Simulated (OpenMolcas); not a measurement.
**triplet CS, step by step**

Aim: the energy (UHF/STO-3G), then the energy (CASSCF(4,4)/STO-3G), then a single-point energy (CASPT2(4,4)/STO-3G), then the energy (SC-NEVPT2(4,4)/STO-3G), then the energy (MRCI(4,4)/STO-3G) of triplet CS. 

Program for the calculation: OpenMolcas 26.06.

### Step 1. The structure to begin with

The species is CS (2 atoms), meant as a triplet with charge 0. As SMILES of the parent species, `[C-]#[S+]`. The bond length is the one measured for the parent species. That shape belongs to the parent species and isn't relaxed for this state.

Bond lengths: C1–S2 1.535 Å.

### Step 2. The energy at UHF/STO-3G (run 1)

step1.inp

```
&GATEWAY
 BASLIB=$CurrDir
 BASISSET
 C.STO-3G....
 C1 0.000000 0.000000 0.000000 angstrom
 End of Basis
 BASISSET
 S.STO-3G....
 S2 0.000000 0.000000 1.534941 angstrom
 End of Basis

&SEWARD

&SCF
 UHF
 SPIN=3
 SCRAMBLE=0.25
 PRORBITALS=1 1
```

The basis set STO-3G is read from a file made from the Basis Set Exchange's data (not shown).

Command:

```sh
export MOLCAS_MEM=1860
pymolcas step1.inp > step1.log
```

What it wrote:

```text
--- Start Module: gateway ---
[...]
--- Stop Module: gateway /rc=_RC_ALL_IS_WELL_ ---
--- Start Module: seward ---
[...]
      Basis functions           14
--- Stop Module: seward /rc=_RC_ALL_IS_WELL_ ---
--- Start Module: scf ---
[...]
       Convergence after  26 Iterations
[...]
::    Total SCF energy                               -430.4011167245
[...]
      Total spin, S                                     1.1595832158
[...]
      Total electronic charge=   22.000000
      Total            charge=   -0.000000
[...]
      Dipole Moment (debye):
      Origin of the operator (angstrom)=    0.0000    0.0000    1.1161
                   X=  3.2284E-06               Y= -2.4942E-07               Z= -4.7154E-01           Total=  4.7154E-01
      Quadrupole Moment (debye*angstrom):
[...]
--- Stop Module: scf /rc=_RC_ALL_IS_WELL_ ---
[...]
```

It took 1.6 s on 1 thread of Arm Neoverse V2, shared host; peak memory 0.37 GiB.

### Step 3. A single-point energy at CASSCF(4,4)/STO-3G (run 2)

step2.inp

```
* CS CASSCF

&GATEWAY
 BasLib=$CurrDir
 BasisSet
 C.STO-3G....
 C1 0.000000 0.000000 0.000000 angstrom
 End of Basis
 BasisSet
 S.STO-3G....
 S2 0.000000 0.000000 1.534941 angstrom
 End of Basis

&SEWARD

&RASSCF
 FileOrb=$CurrDir/step1.UnaOrb
 Spin=3
 Nactel=4 0 0
 Inactive=9
 Ras2=4
 OrbListing=Nothing
```

The basis set STO-3G is read from a file made from the Basis Set Exchange's data (not shown).

Command:

```sh
export MOLCAS_MEM=1860
pymolcas step2.inp > step2.log
```

What it wrote:

```text
--- Start Module: gateway ---
[...]
--- Stop Module: gateway /rc=_RC_ALL_IS_WELL_ ---
--- Start Module: seward ---
[...]
      Basis functions           14
--- Stop Module: seward /rc=_RC_ALL_IS_WELL_ ---
--- Start Module: rasscf ---
[...]
      Number of active orbitals                  4
[...]
      Spin quantum number                      1.0
[...]
      Active orbitals                            4
[...]
      Number of CSFs                            15
[...]
      Number of root(s) required                 1
[...]
      Convergence after  8 iterations
[...]
      printout of CI-coefficients larger than  0.05 for root  1
      energy=    -430.423235
      conf/sym  1111     Coeff  Weight
             1  2uu0  -0.93630 0.87667
             6  uduu   0.16823 0.02830
             9  uudu  -0.09713 0.00943
            10  uuud  -0.13736 0.01887
            15  0uu2   0.25645 0.06577
      Natural orbitals and occupation numbers for root  1
      sym 1:   1.810897   1.000000   1.000000   0.189103
      ************************************************************************************************************************
      *                                                    Final results                                                     *
[...]
::    RASSCF root number  1 Total energy:   -430.42323495
[...]
      Total electronic charge=   22.000000
      Total            charge=   -0.000000
[...]
      Dipole Moment (debye):
      Origin of the operator (angstrom)=    0.0000    0.0000    1.1161
                   X=  1.3927E-07               Y= -7.4837E-08               Z= -4.2404E-01           Total=  4.2404E-01
      Quadrupole Moment (debye*angstrom):
[...]
--- Stop Module: rasscf /rc=_RC_ALL_IS_WELL_ ---
[...]
```

It took 1.4 s on 1 thread of Arm Neoverse V2, shared host; peak memory 0.37 GiB.

### Step 4. A single-point energy at CASPT2(4,4)/STO-3G (run 3)

step3.inp

```
* CS CASPT2

&gateway
  baslib
  $CurrDir
  basisset
  C.STO-3G....
  C1 0.000000 0.000000 0.000000 angstrom
  End of Basis
  basisset
  S.STO-3G....
  S2 0.000000 0.000000 1.534941 angstrom
  End of Basis

&seward

&rasscf
  fileorb
  $CurrDir/step2.RasOrb
  spin
  3
  nactel
  4 0 0
  inactive
  9
  ras2
  4
  orblisting
  Nothing

&caspt2
  imaginary
  0.1
  frozen
  6
```

The basis set STO-3G is read from a file made from the Basis Set Exchange's data (not shown).

Command:

```sh
export MOLCAS_MEM=1860
pymolcas step3.inp > step3.log
```

What it wrote:

```text
--- Start Module: gateway ---

                                              &GATEWAY

                       available to each process: 1.9 GB of memory, 1 thread

 Basis Set     1 Label: C.STO-3G....
 Basis set is read from library:.
 basistype.tbl is not found

 Basis Set     2 Label: S.STO-3G....
 Basis set is read from library:.
 basistype.tbl is not found

++    Symmetry information:
      ---------------------

                    Character Table for C1

                             E
                    a        1  x, y, xy, Rz, z, xz, Ry, yz, Rx, I
--

++    Basis set information:
      ----------------------

      Basis set label: C.STO-3G.........

[... 84 lines left out ...]
      Nuclear repulsion energy =   33.09639407
[... 84 lines left out ...]
      Note: transformation to natural orbitals
[... 4 lines left out ...]
      conf/sym  1111     Coeff  Weight
[... 13 lines left out ...]
++    Final optimization conditions:
[... 16 lines left out ...]
::    RASSCF root number  1 Total energy:   -430.42323495
[... 57 lines left out ...]
      Natural orbitals for root   1 are written to the RASORB.1 file
[... 53 lines left out ...]
      Imaginary shift                            0.10
[... 11 lines left out ...]
++ CASPT2 computation for group   1

********************************************************************************
 Multi-State initialization phase begins for group   1
--------------------------------------------------------------------------------
********************************************************************************
 Compute H0 matrices for state    1
--------------------------------------------------------------------------------
--------------------------------------------------------------------------------
 H0 matrices have been computed.

********************************************************************************
  CASPT2 EQUATION SOLUTION
--------------------------------------------------------------------------------
 Invalid disk address                    -8
 I/O error in DaFile_checkarg
 Unit =                    45

--- Stop Module: caspt2 /rc=-6 ---

.########################.
.# Non-zero return code #.
.########################.

    Timing: Wall=1.24 User=0.96 System=0.27
```

Wall time 1.4 s (1 thread of Arm Neoverse V2, shared host); peak memory 0.37 GiB.

The job broke off with an error.

### Step 5. A single-point energy at SC-NEVPT2(4,4)/STO-3G (run 4)

step4.input

```
* CS NEVPT2
&GATEWAY
BasLib = $CurrDir
BasisSet
C.STO-3G....
C1 0.000000 0.000000 0.000000 angstrom
End of Basis
BasisSet
S.STO-3G....
S2 0.000000 0.000000 1.534941 angstrom
End of Basis
&SEWARD
&RASSCF
FileOrb = $CurrDir/step2.RasOrb
Spin = 3
Nactel = 4 0 0
Inactive = 9
Ras2 = 4
OrbListing = Nothing
&CASPT2
SC-NEVPT2
Frozen = 6
```

The basis set STO-3G is read from a file made from the Basis Set Exchange's data (not shown).

Command:

```sh
export MOLCAS_MEM=1860
pymolcas step4.input > step4.log
```

What it wrote:

```text
--- Start Module: gateway ---
[...]
--- Stop Module: gateway /rc=_RC_ALL_IS_WELL_ ---
[...]
      Basis functions           14
[...]
--- Start Module: rasscf ---
[...]
      Number of active orbitals                  4
[...]
      Spin quantum number                      1.0
[...]
      Active orbitals                            4
[...]
      Number of CSFs                            15
[...]
      Number of root(s) required                 1
[...]
      Convergence after  4 iterations
[...]
      printout of CI-coefficients larger than  0.05 for root  1
      energy=    -430.423235
      conf/sym  1111     Coeff  Weight
             1  2uu0  -0.93630 0.87666
             6  uduu   0.16823 0.02830
             9  uudu  -0.09713 0.00943
            10  uuud  -0.13736 0.01887
            15  0uu2   0.25645 0.06577
      Natural orbitals and occupation numbers for root  1
      sym 1:   1.810894   1.000000   1.000000   0.189106
      ************************************************************************************************************************
      *                                                    Final results                                                     *
[...]
::    RASSCF root number  1 Total energy:   -430.42323495
[...]
      Total electronic charge=   22.000000
      Total            charge=   -0.000000
[...]
      Dipole Moment (debye):
      Origin of the operator (angstrom)=    0.0000    0.0000    1.1161
                   X=  5.4613E-08               Y= -2.0299E-08               Z= -4.2406E-01           Total=  4.2406E-01
      Quadrupole Moment (debye*angstrom):
[...]
--- Stop Module: rasscf /rc=_RC_ALL_IS_WELL_ ---
--- Start Module: caspt2 ---
[...]
 ###    WARNING: User changed nr of frozen orbitals.                         ###
 ###############################################################################
[...]
      E2 (Variational):          -0.0374973270
[...]
      E2 (Variational):          -0.0367921169
      Total energy:            -430.4600270710
[...]
      Reference weight:           0.97866
[...]
::    SC-NEVPT2 Root  1     Total energy:   -430.46002707
[...]
--- Stop Module: caspt2 /rc=_RC_ALL_IS_WELL_ ---
[...]
```

Run time: 1.4 s. Hardware: 1 thread of Arm Neoverse V2, shared host; peak memory 0.37 GiB.

### Step 6. The energy at MRCI(4,4)/STO-3G (run 5)

step5.inp

```
* CS MRCI

&GATEWAY
 BasLib
 $CurrDir
 BasisSet
 C.STO-3G....
 C1 0.000000 0.000000 0.000000 angstrom
 End of Basis
 BasisSet
 S.STO-3G....
 S2 0.000000 0.000000 1.534941 angstrom
 End of Basis

&SEWARD

&RASSCF
 FileOrb
 $CurrDir/step2.RasOrb
 Spin
 3
 Nactel
 4 0 0
 Inactive
 9
 Ras2
 4
 OrbListing
 Nothing

&MOTRA
 LumOrb
 Frozen
 6

&GUGA
 Electrons
 10
 Spin
 3
 Inactive
 3
 Active
 4
 CIAll
 1

&MRCI
 SDCI
```

The basis set STO-3G is read from a file made from the Basis Set Exchange's data (not shown).

Command:

```sh
export MOLCAS_MEM=1860
pymolcas step5.inp > step5.log
```

What it wrote:

```text
--- Start Module: gateway ---
[...]
--- Stop Module: gateway /rc=_RC_ALL_IS_WELL_ ---
[...]
      Basis functions           14
[...]
      Number of active orbitals                  4
[...]
      Spin quantum number                      1.0
[...]
      Active orbitals                            4
[...]
      Number of CSFs                            15
[...]
      Number of root(s) required                 1
[...]
      Convergence after  4 iterations
[...]
      printout of CI-coefficients larger than  0.05 for root  1
      energy=    -430.423235
      conf/sym  1111     Coeff  Weight
             1  2uu0  -0.93630 0.87666
             6  uduu   0.16823 0.02830
             9  uudu  -0.09713 0.00943
            10  uuud  -0.13736 0.01887
            15  0uu2   0.25645 0.06577
      Natural orbitals and occupation numbers for root  1
      sym 1:   1.810894   1.000000   1.000000   0.189106
      ************************************************************************************************************************
      *                                                    Final results                                                     *
[...]
::    RASSCF root number  1 Total energy:   -430.42323495
[...]
      Dipole Moment (debye):
      Origin of the operator (angstrom)=    0.0000    0.0000    1.1161
                   X=  5.4613E-08               Y= -2.0299E-08               Z= -4.2406E-01           Total=  4.2406E-01
      Quadrupole Moment (debye*angstrom):
[...]
      *** WARNING: Default frozen orbitals is overwritten by user input.
      *** Default values:   6
[...]
--- Start Module: guga ---
[...]
--- Stop Module: guga /rc=_RC_ALL_IS_WELL_ ---
--- Start Module: mrci ---
[...]
       (But an ACPF correction will be computed)
       USE THE DEFAULT ACPF G-VALUE GFAC=  0.20000000000000001
[...]
                      CI ENERGY:  -430.47553222
[...]
                ACPF CORRECTION:    -0.00260749
[...]
      Total electronic charge=   22.000000
      Total            charge=   -0.000000
[...]
     ACPF CORRECTION:     -0.00260749
[...]
  CI State   1     Total energy:   -430.47553222     QDav:     -0.00330051     QACPF:     -0.00260749
[...]
--- Stop Module: mrci /rc=_RC_ALL_IS_WELL_ ---
[...]
```

Wall time 1.6 s (1 thread of Arm Neoverse V2, shared host); peak memory 0.37 GiB.

### Step 7. Results

| quantity | value |
| --- | --- |
| run 1, UHF/STO-3G: total energy | -430.40112 Eh |
| run 1, UHF/STO-3G: dipole moment | 0.47 D |
| run 1, UHF/STO-3G: HOMO energy (highest over α and β) | -4.90 eV |
| run 1, UHF/STO-3G: LUMO energy (lowest over α and β) | 6.09 eV |
| run 1, UHF/STO-3G: ⟨S²⟩ | 2.504 |
| run 2, CASSCF(4,4)/STO-3G: total energy | -430.42323 Eh |
| run 2, CASSCF(4,4)/STO-3G: dipole moment (CASSCF density) | 0.42 D |
| run 4, SC-NEVPT2(4,4)/STO-3G: total energy | -430.46003 Eh |
| run 4, SC-NEVPT2(4,4)/STO-3G: dipole moment (CASSCF density) | 0.42 D |
| run 5, MRCI(4,4)/STO-3G: total energy | -430.47553 Eh |
| run 5, MRCI(4,4)/STO-3G: dipole moment (CASSCF density) | 0.42 D |
| run 3, CASPT2(4,4)/STO-3G | no result (crashed) |

⟨S²⟩ (run 1, UHF/STO-3G) is 2.50 where a pure triplet has 2.00: the reference is spin-contaminated. 1 of the 5 runs did not end normally.
